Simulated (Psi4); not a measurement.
# ClF (chlorine monofluoride): HF/cc-pVTZ (Cholesky decomposition, cholesky tolerance 0.001, sweep point 6)

What is the vertical electron affinity of ClF (chlorine monofluoride) at HF/cc-pVTZ (Cholesky decomposition, cholesky tolerance 0.001, sweep point 6)? 

Program for the calculation: Psi4 1.11.

2 further runs of the same task are left out: 2 set aside as unsound or not needed.

### 1 The structure to begin with

ClF: 2 atoms, total charge 0, spin state singlet. As SMILES, `FCl`. The shape is that of a GFN2-xTB optimisation.

Bond lengths: F1–Cl2 1.682 Å.

### 2 The energy at HF/cc-pVTZ (Cholesky decomposition, cholesky tolerance 0.001, sweep point 6)

The input, clf.in:

```
memory 1.6 GB

molecule mol {
  F      0.00000000     0.00000000     0.00000000
  Cl     0.00000000     0.00000000     3.17899177
  units bohr
  symmetry c1
}

set basis cc-pVTZ
set puream true
set scf_type cd
set cholesky_tolerance 0.001

result, w = energy('hf', return_wfn=True)
print_variables()
```

Run with:

```console
$ psi4 -i clf.in -o clf.out -n 1
```

clf.out:

```text
[...]
  Running in c1 symmetry.
[...]
  Nuclear repulsion =   48.128466844064846
[...]
  Multiplicity = 1
[...]
  Nalpha       = 13
  Nbeta        = 13
[...]
    Number of basis functions: 64
[...]
   @RHF iter   1:  -558.87176789229943   -4.19402e-01   3.87034e-03 DIIS/ADIIS
[...]
   @RHF iter   7:  -558.89509962351758   -5.69355e-08   8.14165e-07 DIIS
[...]
    Orbital Energies [Eh]
    ---------------------
    Doubly Occupied:
       1A   -104.941258     2A    -26.351609     3A    -10.658096
       4A     -8.125482     5A     -8.121519     6A     -8.121518
       7A     -1.618035     8A     -1.106918     9A     -0.711217
      10A     -0.711217    11A     -0.681370    12A     -0.498491
      13A     -0.498490
[...]
  @RHF Final Energy:  -558.89509962351758
   => Energetics <=
    Nuclear Repulsion Energy =             48.1284668440648460
    One-Electron Energy =                -869.7566945461951491
    Two-Electron Energy =                 262.7331280786127650
    Total Energy =                       -558.8950996235175808
[...]
 Multipole Moments:
 ------------------------------------------------------------------------------------
     Multipole            Electronic (a.u.)      Nuclear  (a.u.)        Total (a.u.)
 ------------------------------------------------------------------------------------
 L = 1.  Multiply by 2.5417464519 to convert [e a0] to [Debye]
 Dipole X            :         -0.0000000            0.0000000           -0.0000000
 Dipole Y            :         -0.0000000            0.0000000           -0.0000000
 Dipole Z            :          0.0590735            0.4861613            0.5452347
 Magnitude           :                                                    0.5452347
[...]
```

Run time: 4.5 s. Hardware: 1 thread of Intel Xeon Platinum 8259CL at 2.50GHz (Skylake/Cascade Lake), shared host; peak memory 0.46 GiB.

### 3 The doublet anion

The input, job.in:

```
memory 1600 mb

molecule geom {
  -1 2
  F      0.00000000     0.00000000     0.00000000
  Cl     0.00000000     0.00000000     3.17899177
  units bohr
  symmetry c1
}

set {
  basis cc-pVTZ
  reference uhf
  puream true
  scf_type cd
  cholesky_tolerance 0.001
  maxiter 150
}

energy('scf')
```

Run with:

```console
$ psi4 job.in job.out -n 1
```

job.out:

```text
[...]
  Running in c1 symmetry.
[...]
  Nuclear repulsion =   48.128466844064846
[...]
  Multiplicity = 2
[...]
  Nalpha       = 14
  Nbeta        = 13
[...]
    Number of basis functions: 64
[...]
   @UHF iter   1:  -558.84001524835605   -3.87650e-01   5.90524e-03 DIIS/ADIIS
[...]
   @UHF iter  10:  -558.89695499149116   -3.17714e-08   4.81188e-07 DIIS
[...]
   @S^2 Observed:                7.643407886E-01
[...]
    Orbital Energies [Eh]
    ---------------------
    Alpha Occupied:
       1A   -104.548492     2A    -25.964328     3A    -10.273354
       4A     -7.750504     5A     -7.735215     6A     -7.735214
       7A     -1.304206     8A     -0.797386     9A     -0.449010
      10A     -0.369673    11A     -0.369672    12A     -0.167221
      13A     -0.167221    14A     -0.051869
    Alpha Virtual:
      15A      0.715757    16A      0.735480    17A      0.735483
      18A      0.861659    19A      0.934392    20A      0.934412
      21A      0.949199    22A      0.949283    23A      1.057199
      24A      1.295431    25A      1.309400    26A      1.309411
[...]
  @UHF Final Energy:  -558.89695499149116
   => Energetics <=
    Nuclear Repulsion Energy =             48.1284668440648460
    One-Electron Energy =                -879.2321298652645964
    Two-Electron Energy =                 272.2067080297086363
    Total Energy =                       -558.8969549914911568
  UHF NO Occupations:
  HONO-2 :   12  A 1.9994124
  HONO-1 :   13  A 1.9948436
[...]
 Multipole Moments:
 ------------------------------------------------------------------------------------
     Multipole            Electronic (a.u.)      Nuclear  (a.u.)        Total (a.u.)
 ------------------------------------------------------------------------------------
 L = 1.  Multiply by 2.5417464519 to convert [e a0] to [Debye]
 Dipole X            :         -0.0000000            0.0000000           -0.0000000
 Dipole Y            :          0.0000000            0.0000000            0.0000000
 Dipole Z            :         -0.4606024            0.4861613            0.0255588
 Magnitude           :                                                    0.0255588
[...]
```

Wall time 4.8 s (1 thread of Intel Xeon Platinum 8259CL at 2.50GHz (Skylake/Cascade Lake), shared host); peak memory 0.46 GiB.

### 4 Results

Level: HF/cc-pVTZ (Cholesky decomposition, cholesky tolerance 0.001, sweep point 6).

| quantity | value |
| --- | --- |
| singlet ClF: total energy | -558.89510 Eh |
| singlet ClF: dipole moment | 1.39 D |
| singlet ClF: HOMO energy | -13.56 eV |
| singlet ClF: LUMO energy | 1.21 eV |
| singlet ClF: HOMO–LUMO gap | 14.78 eV |
| doublet anion: total energy | -558.89695 Eh |
| doublet anion: HOMO energy (highest over α and β) | -1.41 eV |
| doublet anion: LUMO energy (lowest over α and β) | 11.22 eV |
| doublet anion: ⟨S²⟩ | 0.764 |
| vertical electron affinity (to the doublet anion) | 0.050 eV |

**Reading.** At fixed nuclei the extra electron is bound by 0.05 eV (1.2 kcal/mol). The basis has no diffuse functions, so the error can be as large as this value.
